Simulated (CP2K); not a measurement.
# CH5N (methylamine), step by step

We compute energy and gradient (singlet CH5N, PBE0/DZVP-MOLOPT-PBE0-GTH), then energy and forces (singlet CH5N, PBE0/DZVP-MOLOPT-PBE0-GTH), then energy and gradient (singlet CH5N, PBE0/DZVP-MOLOPT-PBE0-GTH), then energy and forces (singlet CH5N, PBE0/DZVP-MOLOPT-PBE0-GTH), then energy and forces (singlet CH5N, PBE0/DZVP-MOLOPT-PBE0-GTH), then energy and gradient (singlet CH5N, PBE0/DZVP-MOLOPT-PBE0-GTH) of CH5N. The setting varied is the eps schwarz. 

The calculation is run with CP2K 2026.2.

6 further runs of the same task are left out: 6 set aside as unsound or not needed.

## (1) The structure to begin with

CH5N has 7 atoms, charge 0, and is taken as a singlet. SMILES: `CN`. The shape is that of a PBE0-D4/def2-TZVP optimisation.

Bond lengths: C1–N2 1.453 Å, C1–H3 1.100 Å, C1–H4 1.092 Å, C1–H5 1.092 Å, N2–H6 1.012 Å, N2–H7 1.012 Å. Angles: C1–N2–H6 110.6°, C1–N2–H7 110.6°, N2–C1–H3 115.4°, N2–C1–H4 109.4°, N2–C1–H5 109.4°, H6–N2–H7 106.7°, H3–C1–H4 107.7°, H3–C1–H5 107.7°, H4–C1–H5 106.9°.

## (2) Energy and gradient at PBE0/DZVP-MOLOPT-PBE0-GTH (core potential, admm exchange PBEX, admm type ADMM2, eps schwarz 1e-07) (run 1)

File job.inp:

```
&global
  project job
  run_type ENERGY_FORCE
  print_level MEDIUM
&end global
&force_eval
  method QS
  &dft
    basis_set_file_name BASIS_MOLOPT_UZH
    basis_set_file_name BASIS_ADMM_UZH
    potential_file_name POTENTIAL_UZH
    &qs
      method GPW
      eps_default 1.0E-10
    &end qs
    &mgrid
      cutoff 400
      rel_cutoff 50
      ngrids 4
    &end mgrid
    ! cluster boundary conditions
    &poisson
      periodic NONE
      poisson_solver WAVELET
    &end poisson
    ! self-consistent field
    &scf
      scf_guess ATOMIC
      eps_scf 1.0E-06
      max_scf 40
      &ot
        minimizer DIIS
        preconditioner FULL_ALL
      &end ot
      &outer_scf
        eps_scf 1.0E-06
        max_scf 5
      &end outer_scf
    &end scf
    &xc
      &xc_functional
        &pbe
          scale_x 0.75
          scale_c 1.0
        &end pbe
      &end xc_functional
      ! exact exchange
      &hf
        fraction 0.25
        &screening
          eps_schwarz 1.0E-07
        &end screening
        &memory
          max_memory 1750
        &end memory
      &end hf
    &end xc
    &auxiliary_density_matrix_method
      admm_type ADMM2
      exch_correction_func PBEX
    &end auxiliary_density_matrix_method
    &print
      &moments
        periodic F
        reference COM
        max_moment 1
      &end moments
      &mo_cubes
        nlumo 1
        nhomo -1
        write_cube F
      &end mo_cubes
      &hirshfeld OFF
      &end hirshfeld
    &end print
  &end dft
  &subsys
    &cell
      abc 9.6 9.6 9.6
      periodic NONE
    &end cell
    &coord
      C     -0.473800    -0.138400    -0.281500
      N      0.801600     0.390900     0.170500
      H     -0.984400    -0.806400     0.427500
      H     -0.327200    -0.690700    -1.212500
      H     -1.150500     0.689300    -0.505500
      H      1.448000    -0.360600     0.373500
      H      0.686300     0.915800     1.027900
    &end coord
    &topology
      &center_coordinates
      &end center_coordinates
    &end topology
    &kind C
      basis_set ORB DZVP-MOLOPT-PBE0-GTH-q4
      basis_set AUX_FIT admm-dzp-q4
      potential GTH-PBE0-q4
    &end kind
    &kind N
      basis_set ORB DZVP-MOLOPT-PBE0-GTH-q5
      basis_set AUX_FIT admm-dzp-q5
      potential GTH-PBE0-q5
    &end kind
    &kind H
      basis_set ORB DZVP-MOLOPT-PBE0-GTH-q1
      basis_set AUX_FIT admm-dzp-q1
      potential GTH-PBE0-q1
    &end kind
  &end subsys
  &print
    &forces ON
    &end forces
  &end print
&end force_eval
```

The run is started by

```
$ OMP_NUM_THREADS=2 cp2k.psmp job.inp > job.out
```

What it wrote:

```text
CP2K| version string:                                       CP2K version 2026.2
[...]
 GLOBAL| Method name                                                        CP2K
[...]
 GLOBAL| Run type                                                   ENERGY_FORCE
[...]
 DFT| Spin restricted Kohn-Sham (RKS) calculation                            RKS
 DFT| Multiplicity                                                             1
[...]
 DFT| Charge                                                                   0
[...]
 FUNCTIONAL| PBE:
 QS| Method:                                                                 GPW
[...]
 QS| Density cutoff [a.u.]:                                                200.0
[...]
 QS| Relative density cutoff [a.u.]:                                        25.0
[...]
                             - Atoms:                                          7
[...]
                             - Spherical basis functions:                     51
[...]
 Number of electrons:                                                         14
[...]
     1 OT DIIS     0.15E+00    4.2     0.28694147       -17.1220006176 -1.71E+01
[...]
    20 OT DIIS     0.15E+00    2.4     0.00000066       -18.5895989828 -2.13E-11
  *** SCF run converged in    20 steps ***
[...]
  Overlap energy of the core charge distribution:               0.00000113886043
  Self energy of the core charge distribution:                -45.13184547480209
  Core Hamiltonian energy:                                     14.03610212844935
  Hartree energy:                                              18.59131817857846
  Exchange-correlation energy:                                 -4.75700160802532
  Hartree-Fock Exchange energy:                                -1.32817334585750
  Total energy:                                               -18.58959898279668
[...]
  Dipole moment [Debye]
    X= -0.4693733E+00 Y= -0.8131046E+00 Z=  0.1039301E+01  Total=      1.4005705
[...]
 HOMO - LUMO gap [eV] :   10.926849
 ENERGY| Total FORCE_EVAL ( QS ) energy [hartree]            -18.589598982802961
[...]
```

Run time: 59 s. Hardware: 2 threads of Intel Xeon Platinum 8259CL at 2.50GHz (Skylake/Cascade Lake), shared host; peak memory 1.1 GiB.

## (3) The distorted shape: energy and forces at PBE0/DZVP-MOLOPT-PBE0-GTH (core potential, admm exchange PBEX, admm type ADMM2, eps schwarz 1e-07) (run 2)

File molecule.inp:

```
&GLOBAL
   PROJECT_NAME molecule
   RUN_TYPE ENERGY_FORCE
   PRINT_LEVEL MEDIUM
&END

&FORCE_EVAL
   METHOD QS
   &DFT
      BASIS_SET_FILE_NAME BASIS_MOLOPT_UZH
      BASIS_SET_FILE_NAME BASIS_ADMM_UZH
      POTENTIAL_FILE_NAME POTENTIAL_UZH
      CHARGE 0
      MULTIPLICITY 1
      &QS
         METHOD GPW
         EPS_DEFAULT 1.0E-10
      &END
      # real-space grids
      &MGRID
         CUTOFF 400
         REL_CUTOFF 50
         NGRIDS 4
      &END
      # isolated system
      &POISSON
         PERIODIC NONE
         POISSON_SOLVER WAVELET
      &END
      &SCF
         SCF_GUESS ATOMIC
         EPS_SCF 1.0E-06
         MAX_SCF 40
         &OT ON
            MINIMIZER DIIS
            PRECONDITIONER FULL_ALL
         &END
         &OUTER_SCF
            EPS_SCF 1.0E-06
            MAX_SCF 5
         &END
      &END
      # functional
      &XC
         &XC_FUNCTIONAL
            &PBE
               SCALE_X 0.75
               SCALE_C 1.0
            &END
         &END
         # exact exchange
         &HF
            FRACTION 0.25
            &SCREENING
               EPS_SCHWARZ 1.0E-07
               SCREEN_ON_INITIAL_P F
            &END
            &INTERACTION_POTENTIAL
               POTENTIAL_TYPE COULOMB
            &END
            &MEMORY
               MAX_MEMORY 1750
            &END
         &END
      &END
      &AUXILIARY_DENSITY_MATRIX_METHOD
         ADMM_TYPE ADMM2
         EXCH_CORRECTION_FUNC PBEX
      &END
      # extra output
      &PRINT
         &MOMENTS
            PERIODIC F
            REFERENCE COM
            MAX_MOMENT 1
         &END
         &MO_CUBES
            NLUMO 1
            NHOMO -1
            WRITE_CUBE F
         &END
         &HIRSHFELD OFF
         &END
      &END
   &END
   # structure
   &SUBSYS
      # vacuum box
      &CELL
         ABC [angstrom] 9.8 9.8 9.8
         PERIODIC NONE
      &END
      &COORD
         C     -0.561760     0.192978     0.277097
         N      0.713640     0.722278     0.729097
         H     -1.072360    -0.475022     0.986097
         H     -0.327200    -0.690700    -1.212500
         H     -1.238460     1.020678     0.053097
         H      1.360040    -0.029222     0.932097
         H      0.598340     1.247178     1.586497
      &END
      &TOPOLOGY
         &CENTER_COORDINATES
         &END
      &END
      &KIND C
         BASIS_SET ORB DZVP-MOLOPT-PBE0-GTH-q4
         BASIS_SET AUX_FIT admm-dzp-q4
         POTENTIAL GTH-PBE0-q4
      &END
      &KIND N
         BASIS_SET ORB DZVP-MOLOPT-PBE0-GTH-q5
         BASIS_SET AUX_FIT admm-dzp-q5
         POTENTIAL GTH-PBE0-q5
      &END
      &KIND H
         BASIS_SET ORB DZVP-MOLOPT-PBE0-GTH-q1
         BASIS_SET AUX_FIT admm-dzp-q1
         POTENTIAL GTH-PBE0-q1
      &END
   &END
   &PRINT
      &FORCES ON
      &END
   &END
&END
```

The run is started by

```
$ OMP_NUM_THREADS=2 cp2k.psmp molecule.inp > molecule.out
```

What it wrote:

```text
CP2K| version string:                                       CP2K version 2026.2
[...]
 GLOBAL| Method name                                                        CP2K
[...]
 GLOBAL| Run type                                                   ENERGY_FORCE
[...]
 DFT| Spin restricted Kohn-Sham (RKS) calculation                            RKS
 DFT| Multiplicity                                                             1
[...]
 DFT| Charge                                                                   0
[...]
 FUNCTIONAL| PBE:
 QS| Method:                                                                 GPW
[...]
 QS| Density cutoff [a.u.]:                                                200.0
[...]
 QS| Relative density cutoff [a.u.]:                                        25.0
[...]
                             - Atoms:                                          7
[...]
                             - Spherical basis functions:                     51
[...]
 Number of electrons:                                                         14
[...]
     1 OT DIIS     0.15E+00    4.1     0.20833392       -17.4280484343 -1.74E+01
[...]
    16 OT DIIS     0.15E+00    2.4     0.00000062       -18.4940341748 -6.79E-11
  *** SCF run converged in    16 steps ***
[...]
  Overlap energy of the core charge distribution:               0.00000080704461
  Self energy of the core charge distribution:                -45.13184547480209
  Core Hamiltonian energy:                                     13.69898840397515
  Hartree energy:                                              18.87814663388888
  Exchange-correlation energy:                                 -4.64852436065711
  Hartree-Fock Exchange energy:                                -1.29080018426508
  Total energy:                                               -18.49403417481563
[...]
  Dipole moment [Debye]
    X= -0.3222247E+00 Y= -0.5841249E+00 Z=  0.1381287E+01  Total=      1.5339438
[...]
 HOMO - LUMO gap [eV] :    7.360035
 ENERGY| Total FORCE_EVAL ( QS ) energy [hartree]            -18.494034174824286
[...]
```

Run time: 48 s. Hardware: 2 threads of Intel Xeon Platinum 8259CL at 2.50GHz (Skylake/Cascade Lake), shared host; peak memory 1.1 GiB.

Runs 3 to 5 aren't shown in full; the table further down has their settings and results.

## (4) The distorted shape: energy and gradient at PBE0/DZVP-MOLOPT-PBE0-GTH (core potential, admm exchange PBEX, admm type ADMM2, eps schwarz 1e-11) (run 6)

File molecule.inp:

```
&GLOBAL
 PROJECT_NAME molecule
 RUN_TYPE ENERGY_FORCE
 PRINT_LEVEL MEDIUM
&END GLOBAL

&FORCE_EVAL
 METHOD Quickstep
 &DFT
  BASIS_SET_FILE_NAME BASIS_MOLOPT_UZH
  BASIS_SET_FILE_NAME BASIS_ADMM_UZH
  POTENTIAL_FILE_NAME POTENTIAL_UZH
  &QS
   METHOD GPW
   EPS_DEFAULT 1.0E-10
  &END QS
  &MGRID
   CUTOFF 400
   REL_CUTOFF 50
   NGRIDS 4
  &END MGRID
  &POISSON
   PERIODIC NONE
   POISSON_SOLVER WAVELET
  &END POISSON
  &SCF
   SCF_GUESS ATOMIC
   EPS_SCF 1.0E-06
   MAX_SCF 40
   &OT
    MINIMIZER DIIS
    PRECONDITIONER FULL_ALL
   &END OT
   &OUTER_SCF
    EPS_SCF 1.0E-06
    MAX_SCF 5
   &END OUTER_SCF
  &END SCF
  &XC
   &XC_FUNCTIONAL
    &PBE
     SCALE_X 0.75
     SCALE_C 1.0
    &END PBE
   &END XC_FUNCTIONAL
   &HF
    FRACTION 0.25
    &SCREENING
     EPS_SCHWARZ 1.0E-11
    &END SCREENING
    &MEMORY
     MAX_MEMORY 1750
    &END MEMORY
   &END HF
  &END XC
  &AUXILIARY_DENSITY_MATRIX_METHOD
   ADMM_TYPE ADMM2
   EXCH_CORRECTION_FUNC PBEX
  &END AUXILIARY_DENSITY_MATRIX_METHOD
  &PRINT
   &MOMENTS
    PERIODIC F
    REFERENCE COM
    MAX_MOMENT 1
   &END MOMENTS
   &MO_CUBES
    NLUMO 1
    NHOMO -1
    WRITE_CUBE F
   &END MO_CUBES
   &HIRSHFELD OFF
   &END HIRSHFELD
  &END PRINT
 &END DFT
 &SUBSYS
  &CELL
   ABC 9.8 9.8 9.8
   PERIODIC NONE
  &END CELL
  &COORD
   C     -0.561760     0.192978     0.277097
   N      0.713640     0.722278     0.729097
   H     -1.072360    -0.475022     0.986097
   H     -0.327200    -0.690700    -1.212500
   H     -1.238460     1.020678     0.053097
   H      1.360040    -0.029222     0.932097
   H      0.598340     1.247178     1.586497
  &END COORD
  &TOPOLOGY
   &CENTER_COORDINATES
   &END CENTER_COORDINATES
  &END TOPOLOGY
  &KIND C
   BASIS_SET ORB DZVP-MOLOPT-PBE0-GTH-q4
   BASIS_SET AUX_FIT admm-dzp-q4
   POTENTIAL GTH-PBE0-q4
  &END KIND
  &KIND N
   BASIS_SET ORB DZVP-MOLOPT-PBE0-GTH-q5
   BASIS_SET AUX_FIT admm-dzp-q5
   POTENTIAL GTH-PBE0-q5
  &END KIND
  &KIND H
   BASIS_SET ORB DZVP-MOLOPT-PBE0-GTH-q1
   BASIS_SET AUX_FIT admm-dzp-q1
   POTENTIAL GTH-PBE0-q1
  &END KIND
 &END SUBSYS
 &PRINT
  &FORCES ON
  &END FORCES
 &END PRINT
&END FORCE_EVAL
```

The run is started by

```
$ OMP_NUM_THREADS=2 cp2k.psmp molecule.inp > molecule.out
```

What it wrote:

```text
CP2K| version string:                                       CP2K version 2026.2
[...]
 GLOBAL| Method name                                                        CP2K
[...]
 GLOBAL| Run type                                                   ENERGY_FORCE
[...]
 DFT| Spin restricted Kohn-Sham (RKS) calculation                            RKS
 DFT| Multiplicity                                                             1
[...]
 DFT| Charge                                                                   0
[...]
 FUNCTIONAL| PBE:
 QS| Method:                                                                 GPW
[...]
 QS| Density cutoff [a.u.]:                                                200.0
[...]
 QS| Relative density cutoff [a.u.]:                                        25.0
[...]
                             - Atoms:                                          7
[...]
                             - Spherical basis functions:                     51
[...]
 Number of electrons:                                                         14
[...]
     1 OT DIIS     0.15E+00    4.4     0.20833393       -17.4280483984 -1.74E+01
[...]
    16 OT DIIS     0.15E+00    2.7     0.00000062       -18.4940342100 -6.79E-11
  *** SCF run converged in    16 steps ***
[...]
  Overlap energy of the core charge distribution:               0.00000080704461
  Self energy of the core charge distribution:                -45.13184547480209
  Core Hamiltonian energy:                                     13.69898839586346
  Hartree energy:                                              18.87814663865824
  Exchange-correlation energy:                                 -4.64852435744467
  Hartree-Fock Exchange energy:                                -1.29080021927030
  Total energy:                                               -18.49403420995075
[...]
  Dipole moment [Debye]
    X= -0.3222255E+00 Y= -0.5841253E+00 Z=  0.1381287E+01  Total=      1.5339440
[...]
 HOMO - LUMO gap [eV] :    7.360035
 ENERGY| Total FORCE_EVAL ( QS ) energy [hartree]            -18.494034209959384
[...]
```

Run time: 51 s. Hardware: 2 threads of Intel Xeon Platinum 8259CL at 2.50GHz (Skylake/Cascade Lake), shared host; peak memory 1.1 GiB.

## (5) All runs side by side

```csv
run,level,eps schwarz,cell,partner,energy (Eh),dipole moment (D),HOMO energy (eV),LUMO energy (eV),wall time
1,"PBE0/DZVP-MOLOPT-PBE0-GTH (core potential, admm exchange PBEX, admm type ADMM2, eps schwarz 1e-07)",1e-07,"(9.6, 9.6, 9.6)",base,-18.589599,1.40,-6.63,4.30,59 s
2,"PBE0/DZVP-MOLOPT-PBE0-GTH (core potential, admm exchange PBEX, admm type ADMM2, eps schwarz 1e-07)",1e-07,"(9.8, 9.8, 9.8)",C1–H4 1.75 Å,-18.494034,1.53,-6.68,0.68,48 s
3,"PBE0/DZVP-MOLOPT-PBE0-GTH (core potential, admm exchange PBEX, admm type ADMM2, eps schwarz 1e-09)",1e-09,"(9.6, 9.6, 9.6)",base,-18.589599,1.40,-6.63,4.30,59 s
4,"PBE0/DZVP-MOLOPT-PBE0-GTH (core potential, admm exchange PBEX, admm type ADMM2, eps schwarz 1e-09)",1e-09,"(9.8, 9.8, 9.8)",C1–H4 1.75 Å,-18.494034,1.53,-6.68,0.68,48 s
5,"PBE0/DZVP-MOLOPT-PBE0-GTH (core potential, admm exchange PBEX, admm type ADMM2, eps schwarz 1e-11)",1e-11,"(9.6, 9.6, 9.6)",base,-18.589599,1.40,-6.63,4.30,67 s
6,"PBE0/DZVP-MOLOPT-PBE0-GTH (core potential, admm exchange PBEX, admm type ADMM2, eps schwarz 1e-11)",1e-11,"(9.8, 9.8, 9.8)",C1–H4 1.75 Å,-18.494034,1.53,-6.68,0.68,51 s
```

## (6) What came out

| quantity | value |
| --- | --- |
| distorted shape, run 6: total energy | -18.49403 Eh |
| distorted shape, run 6: dipole moment | 1.53 D |
| distorted shape, run 6: HOMO energy | -6.68 eV |
| distorted shape, run 6: LUMO energy | 0.68 eV |
| distorted shape, run 6: HOMO–LUMO gap | 7.36 eV |
| distorted shape, run 6: largest force on an atom | 4.723 eV/Å |
| energy change with the C1–H4 bond stretched from 1.092 to 1.748 Å, PBE0/DZVP-MOLOPT-PBE0-GTH (run 1, eps schwarz 1e-07) | 2.600 eV |
| energy change with the C1–H4 bond stretched from 1.092 to 1.748 Å, PBE0/DZVP-MOLOPT-PBE0-GTH (run 3, eps schwarz 1e-09) | 2.600 eV |
| energy change with the C1–H4 bond stretched from 1.092 to 1.748 Å, PBE0/DZVP-MOLOPT-PBE0-GTH (run 5, eps schwarz 1e-11) | 2.600 eV |

**Reading.** At PBE0/DZVP-MOLOPT-PBE0-GTH: with the C1–H4 bond stretched from 1.092 to 1.748 Å the energy rises by 2.60 eV (251 kJ/mol). The first shape isn't relaxed at this level, so the change isn't measured from a minimum. In runs 2, 4, 6 a closed-shell determinant meets a far-stretched bond; if it breaks into open shells, such a determinant describes it badly, and no broken-symmetry solution was shown. All runs together took 5.5 min, the longest 67 s.
